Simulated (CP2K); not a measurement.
**A workflow on BH2F− (SMILES [BH2-]F)**

Wanted: a structure relaxation (GFN2-xTB), then the harmonic vibrations, then a transition-state search of BH2F−. 

The results are computed with CP2K 2026.2.

1 further run of the same task is left out (it didn't finish).

### Step 1. The structure to begin with

BH2F−: 4 atoms, total charge -1, spin state doublet. As SMILES, `[BH2-]F`. All atoms were displaced at random from a relaxed shape. The run starts from this shape.

Bond lengths: B1–F2 1.424 Å, B1–H3 1.255 Å, B1–H4 1.250 Å. Angles: F2–B1–H3 106.9°, F2–B1–H4 106.8°, H3–B1–H4 111.6°.

### Step 2. A geometry optimisation at GFN2-xTB (run 1)

Contents of molecule.pdb:

```
HETATM    1 B    MOL A   1      -0.066   0.321   0.129  1.00  0.00           B
HETATM    2 F    MOL A   1       0.986  -0.468   0.675  1.00  0.00           F
HETATM    3 H    MOL A   1      -1.125  -0.338   0.267  1.00  0.00           H
HETATM    4 H    MOL A   1       0.209   0.504  -1.077  1.00  0.00           H
END
```

Contents of mol.inp:

```
&global
   project mol
   run_type GEO_OPT
   print_level LOW
&end global

&motion
   &geo_opt
      optimizer BFGS
      max_iter 100
      max_force 1.0E-04
      rms_force 6.7E-05
   &end geo_opt
   # extra output
   &print
      &trajectory
         &each
            geo_opt 1
         &end each
      &end trajectory
      &forces ON
         &each
            geo_opt 1
         &end each
      &end forces
      &restart OFF
      &end restart
      &restart_history OFF
      &end restart_history
   &end print
&end motion

&force_eval
   method QS
   &dft
      charge -1
      multiplicity 2
      unrestricted_kohn_sham T
      # Quickstep
      &qs
         method XTB
         eps_default 1.0E-10
         &xtb
            gfn_type TBLITE
            &tblite
               method GFN2
            &end tblite
            check_atomic_charges F
         &end xtb
      &end qs
      # isolated system
      &poisson
         periodic NONE
         poisson_solver ANALYTIC
      &end poisson
      # SCF settings
      &scf
         scf_guess ATOMIC
         eps_scf 1.0E-07
         max_scf 150
         added_mos 2
         &diagonalization
            algorithm STANDARD
         &end diagonalization
         &mixing
            method DIRECT_P_MIXING
            alpha 0.4
         &end mixing
         &smear ON
            method FERMI_DIRAC
            electronic_temperature [K] 300
         &end smear
      &end scf
      &print
         &moments
            periodic F
            reference COM
            max_moment 1
         &end moments
         &mulliken OFF
         &end mulliken
         &hirshfeld OFF
         &end hirshfeld
      &end print
   &end dft
   # structure
   &subsys
      # vacuum box
      &cell
         abc 18.1 17 17.8
         periodic NONE
      &end cell
      &topology
         coord_file_name molecule.pdb
         coord_file_format PDB
         conn_file_format OFF
         &center_coordinates
         &end center_coordinates
      &end topology
   &end subsys
&end force_eval
```

On the command line:

```sh
OMP_NUM_THREADS=1 cp2k.psmp mol.inp > mol.out
```

What it wrote, cut to the lines that bear on the results:

```text
CP2K| version string:                                       CP2K version 2026.2
[...]
 GLOBAL| Method name                                                        CP2K
[...]
 GLOBAL| Run type                                                        GEO_OPT
[...]
                             - Atoms:                                          4
[...]
                             - Spherical basis functions:                     10
[...]
 Number of electrons:                                                          7
[...]
  *** SCF run converged in    11 steps ***
[...]
 ENERGY| Total FORCE_EVAL ( QS ) energy [hartree]             -7.127674518475511
[...]
 OPT| Step number                                                              0
[...]
 OPT| Total energy [hartree]                                       -7.1276745185
[...]
 OPT| Step number                                                              5
[...]
 OPT| Total energy [hartree]                                       -7.1297827256
[...]
 OPT| Step number                                                              6
[...]
 OPT| Total energy [hartree]                                       -7.1297831558
[...]
 ***                    GEOMETRY OPTIMIZATION COMPLETED                      ***
[...]
  *** SCF run converged in     2 steps ***
[...]
  Fermi energy:                                                 0.04443912328958
[...]
 TB_DIPOLE| Moment [Debye]          1.42279175       0.36972298       1.64034384
 TB_DIPOLE| Derivative [a.u.]       0.00000000       0.00000000       0.00000000
 ENERGY| Total FORCE_EVAL ( QS ) energy [hartree]             -7.129783155768904
[...]
```

Wall time 1 s (1 thread of Intel Xeon 6975P-C (Granite Rapids), shared host); peak memory 0.19 GiB.

The path in brief:

```csv
step,energy from the first frame kept (eV),largest force (eV/Å)
1,0.0000,0.8681
2,-0.0183,0.4342
3,-0.0231,0.1550
4,-0.0240,0.0385
5,-0.0241,0.0137
6,-0.0241,0.0049
7,-0.0241,0.0049
```

After the run. Bond lengths: B1–F2 1.504 Å, B1–H3 1.240 Å, B1–H4 1.240 Å. Angles: F2–B1–H3 108.4°, F2–B1–H4 108.4°, H3–B1–H4 113.1°.

### Step 3. Vibrational wavenumbers at GFN2-xTB (run 2)

Contents of molecule.pdb:

```
HETATM    1 B    MOL A   1       9.035   8.790   9.205  1.00  0.00           B
HETATM    2 F    MOL A   1      10.157   7.999   9.820  1.00  0.00           F
HETATM    3 H    MOL A   1       7.980   8.158   9.358  1.00  0.00           H
HETATM    4 H    MOL A   1       9.310   8.999   8.014  1.00  0.00           H
END
```

Contents of run.inp:

```
&GLOBAL
  PROJECT_NAME run
  RUN_TYPE VIBRATIONAL_ANALYSIS
  PRINT_LEVEL LOW
&END GLOBAL

&FORCE_EVAL
  METHOD QS
  &DFT
    CHARGE -1
    MULTIPLICITY 2
    LSD T
    &QS
      METHOD XTB
      EPS_DEFAULT 1.0E-10
      &XTB
        GFN_TYPE TBLITE
        &TBLITE
          METHOD GFN2
        &END TBLITE
        CHECK_ATOMIC_CHARGES F
      &END XTB
    &END QS
    &POISSON
      PERIODIC NONE
      POISSON_SOLVER ANALYTIC
    &END POISSON
    &SCF
      SCF_GUESS ATOMIC
      EPS_SCF 1.0E-08
      MAX_SCF 150
      ADDED_MOS 2
      &DIAGONALIZATION
        ALGORITHM STANDARD
      &END DIAGONALIZATION
      &MIXING
        METHOD DIRECT_P_MIXING
        ALPHA 0.4
      &END MIXING
      &SMEAR ON
        METHOD FERMI_DIRAC
        ELECTRONIC_TEMPERATURE [K] 300
      &END SMEAR
    &END SCF
    &PRINT
      &MOMENTS
        PERIODIC F
        REFERENCE COM
        MAX_MOMENT 1
      &END MOMENTS
      &MULLIKEN OFF
      &END MULLIKEN
      &HIRSHFELD OFF
      &END HIRSHFELD
    &END PRINT
  &END DFT
  &SUBSYS
    &CELL
      ABC 18.2 17 17.8
      PERIODIC NONE
    &END CELL
    &TOPOLOGY
      COORD_FILE_NAME molecule.pdb
      COORD_FILE_FORMAT PDB
      CONN_FILE_FORMAT OFF
      &CENTER_COORDINATES
      &END CENTER_COORDINATES
    &END TOPOLOGY
  &END SUBSYS
&END FORCE_EVAL

&VIBRATIONAL_ANALYSIS
  DX 0.005
  INTENSITIES T
  NPROC_REP 1
  &PRINT
    &PROGRAM_RUN_INFO ON
    &END PROGRAM_RUN_INFO
  &END PRINT
&END VIBRATIONAL_ANALYSIS
```

On the command line:

```sh
OMP_NUM_THREADS=1 cp2k.psmp -i run.inp -o run.out
```

What it wrote, cut to the lines that bear on the results:

```text
CP2K| version string:                                       CP2K version 2026.2
[...]
 GLOBAL| Method name                                                        CP2K
[...]
 GLOBAL| Run type                                           VIBRATIONAL_ANALYSIS
[...]
                             - Atoms:                                          4
[...]
                             - Spherical basis functions:                     10
[...]
  Dipole moment [Debye]
    X=    0.00656659 Y=    0.01357455 Z=   -0.04711894     Total=     0.04947305
 VIB|
[...]
 VIB|Frequency (cm^-1)  6.6456583544E+02    8.7947912658E+02    8.9977134945E+02
 VIB|IR int (KM/Mole)   7.9258284718E+01    2.1038513597E+02    1.7666357778E+01
[...]
 VIB|Frequency (cm^-1)  1.1318227273E+03    1.8875120918E+03    2.0347060418E+03
 VIB|IR int (KM/Mole)   2.9368017273E+02    1.2585971301E+03    3.4805269406E+02
[...]
```

It took 1.4 s on 1 thread of Intel Xeon 6975P-C (Granite Rapids), shared host; peak memory 0.19 GiB.

[end of part 1 of 2]
